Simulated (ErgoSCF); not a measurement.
**CH3S (mercaptomethyl radical), step by step**

Aim: a series of 9 runs (UOLYP/def2-SVP, UB3LYP/def2-SVP) of CH3S (mercaptomethyl radical). 

The calculation is run with ErgoSCF 3.8.

6 further runs of the same task are left out: 6 set aside as unsound or not needed.

**1. Starting point**

The species is CH3S (5 atoms), meant as a doublet with charge 0. SMILES: `[CH2]S`. Geometry: relaxed at GFN2-xTB. This is one conformer, not always the lowest.

Bond lengths: C1–S2 1.711 Å, C1–H3 1.070 Å, C1–H4 1.071 Å, S2–H5 1.336 Å. Angles: C1–S2–H5 97.3°, S2–C1–H3 119.3°, S2–C1–H4 115.2°, H3–C1–H4 120.2°.

**2. The energy at UOLYP/def2-SVP (angmin 6) (run 1)**

Input file ergo.in:

```
set_nthreads("env")
molecule_inline Angstrom
C  -0.086290 -0.573530 0.022930
S  0.755590 0.872140 0.382130
H  -1.026920 -0.520460 -0.484790
H  0.131820 -1.400580 0.667270
H  0.225800 1.622430 -0.587530
EOF
XC.angint = 17
XC.angmin = 6
scf.output_mulliken_pop = 1
scf.max_number_of_iterations = 70
basis = "def2-SVP"
scf.convergence_threshold = 1e-06
tmpdir = "."
scf.use_diagonalization = 1
spin_polarization = 1
run "OLYP"
```

The basis set def2-SVP is read from a file made from the Basis Set Exchange's data (not shown).

Run with:

```console
ergo ergo.in
```

The program printed:

```text
[...]
INDF Weighted mixed functional:
[...]
INSC Energy   1 =       -192.45061874240
[...]
INDE E_LUMO =         -0.07677414641
[...]
INSC Energy  31 =       -437.87763565151  ( diff     -0.000000000024443 )
[...]
RESC CONVERGED after  31 iterations.
RESC FINAL ENERGY:       -437.87763565151
RESC FINAL <S2> =          0.75300461249
[...]
INSC SCF: dipole_moment_x [atomic units] =      -0.27698305
INSC SCF: dipole_moment_y [atomic units] =       0.18080871
INSC SCF: dipole_moment_z [atomic units] =      -0.16042221
[...]
```

It took 5.1 s on 1 thread of Arm Neoverse V2, shared host; peak memory 0.26 GiB.

**3. A single-point energy at UOLYP/def2-SVP (angmin 6) (run 2)**

Changes to ergo.in since step 2:

```diff
@@ -8,3 +8,3 @@
 EOF
-XC.angint = 17
+XC.angint = 23
 XC.angmin = 6
```

The basis set def2-SVP is read from a file made from the Basis Set Exchange's data (not shown).

Run with:

```console
ergo ergo.in
```

The program printed:

```text
[...]
INDF Weighted mixed functional:
[...]
INSC Energy   1 =       -192.44973157957
[...]
INDE E_LUMO =         -0.07687533280
[...]
INSC Energy  23 =       -437.87728522396  ( diff     -0.000000030841534 )
[...]
RESC CONVERGED after  23 iterations.
RESC FINAL ENERGY:       -437.87728522396
RESC FINAL <S2> =          0.75300932604
[...]
INSC SCF: dipole_moment_x [atomic units] =      -0.27565512
INSC SCF: dipole_moment_y [atomic units] =       0.17957476
INSC SCF: dipole_moment_z [atomic units] =      -0.16243952
[...]
```

Wall time 4.8 s (1 thread of Arm Neoverse V2, shared host); peak memory 0.26 GiB.

Runs 3 to 4 aren't shown in full; the table further down has their settings and results.

**4. A single-point energy at UOLYP/def2-SVP (angmin 6) (run 5)**

Changes to ergo.in since step 3:

```diff
@@ -8,3 +8,3 @@
 EOF
-XC.angint = 23
+XC.angint = 53
 XC.angmin = 6
```

The basis set def2-SVP is read from a file made from the Basis Set Exchange's data (not shown).

Run with:

```console
ergo ergo.in
```

The program printed:

```text
[...]
INDF Weighted mixed functional:
[...]
INSC Energy   1 =       -192.44995236834
[...]
INDE E_LUMO =         -0.07686348159
[...]
INSC Energy  31 =       -437.87729646423  ( diff     -0.000000000023761 )
[...]
RESC CONVERGED after  31 iterations.
RESC FINAL ENERGY:       -437.87729646423
RESC FINAL <S2> =          0.75301040876
[...]
INSC SCF: dipole_moment_x [atomic units] =      -0.27561132
INSC SCF: dipole_moment_y [atomic units] =       0.17966336
INSC SCF: dipole_moment_z [atomic units] =      -0.16262317
[...]
```

Run time: 15 s. Hardware: 1 thread of Arm Neoverse V2, shared host; peak memory 0.26 GiB.

Runs 6 to 8 aren't shown in full; the table further down has their settings and results.

**5. A single-point energy at UB3LYP/def2-SVP (run 9)**

Input file input.ego:

```
# single point, CH3S
set_nthreads("env")
molecule_inline Angstrom
C  -0.086290 -0.573530 0.022930
S  0.755590 0.872140 0.382130
H  -1.026920 -0.520460 -0.484790
H  0.131820 -1.400580 0.667270
H  0.225800 1.622430 -0.587530
EOF
scf.use_diagonalization = 1
XC.radint = 1e-13
basis = "def2-SVP"
scf.output_mulliken_pop = 1
scf.convergence_threshold = 1e-06
tmpdir = "."
scf.max_number_of_iterations = 70
spin_polarization = 1
run "B3LYP-G"
```

The basis set def2-SVP is read from a file made from the Basis Set Exchange's data (not shown).

Run with:

```console
ergo input.ego
```

The program printed:

```text
[...]
INDF Weighted mixed functional:
[...]
INSC Energy   1 =       -191.20151857029
[...]
INDE E_LUMO =         -0.05108830516
[...]
INSC Energy  18 =       -437.90007445270  ( diff     -0.000000000023533 )
[...]
RESC CONVERGED after  18 iterations.
RESC FINAL ENERGY:       -437.90007445270
RESC FINAL <S2> =          0.75374646313
[...]
INSC SCF: dipole_moment_x [atomic units] =      -0.28824210
INSC SCF: dipole_moment_y [atomic units] =       0.15635885
INSC SCF: dipole_moment_z [atomic units] =      -0.16444913
[...]
```

Wall time 10 s (1 thread of Arm Neoverse V2, shared host); peak memory 0.26 GiB.

**6. Overview of the runs**

```
run                      level  angular grid order  radint  energy (Eh)  dipole moment (D)   ⟨S²⟩  wall time
  1  UOLYP/def2-SVP (angmin 6)                  17       –  -437.877636               0.93  0.753      5.1 s
  2  UOLYP/def2-SVP (angmin 6)                  23       –  -437.877285               0.93  0.753      4.8 s
  3  UOLYP/def2-SVP (angmin 6)                  29       –  -437.877296               0.93  0.753      6.9 s
  4  UOLYP/def2-SVP (angmin 6)                  41       –  -437.877296               0.93  0.753       10 s
  5  UOLYP/def2-SVP (angmin 6)                  53       –  -437.877296               0.93  0.753       15 s
  6            UB3LYP/def2-SVP                   –   1e-07  -437.899940               0.93  0.754        9 s
  7            UB3LYP/def2-SVP                   –   1e-09  -437.900058               0.93  0.754      9.3 s
  8            UB3LYP/def2-SVP                   –   1e-11  -437.900080               0.93  0.754      9.9 s
  9            UB3LYP/def2-SVP                   –   1e-13  -437.900074               0.93  0.754       10 s
```

Convergence of the total energy of doublet CH3S with the angular grid order, against the last point:

```
angular grid order  from the last (mEh)  wall time
                17               -0.339      5.1 s
                23               +0.011      4.8 s
                29               +0.001      6.9 s
                41               -0.000       10 s
                53               +0.000       15 s
```

Convergence of the total energy of doublet CH3S with the radint, against the last point:

```
radint  from the last (mEh)  wall time
 1e-07               +0.134        9 s
 1e-09               +0.017      9.3 s
 1e-11               -0.005      9.9 s
 1e-13               +0.000       10 s
```

**7. Outcome**

```
                             quantity          value
 run 9, UB3LYP/def2-SVP: total energy  -437.90007 Eh
run 9, UB3LYP/def2-SVP: dipole moment         0.93 D
         run 9, UB3LYP/def2-SVP: ⟨S²⟩          0.754
```

For the total energy of doublet CH3S to stay within 0.1 mEh of the last point, 23 is the first point of the series from which all later ones do (4.8 s against 15 s). For the total energy of doublet CH3S to stay within 0.1 mEh of the last point, 1e-09 is the first point of the series from which all later ones do (9.3 s against 10 s). Totals of different functionals can't be ranked against each other. All runs together took 81 s, the longest 15 s.
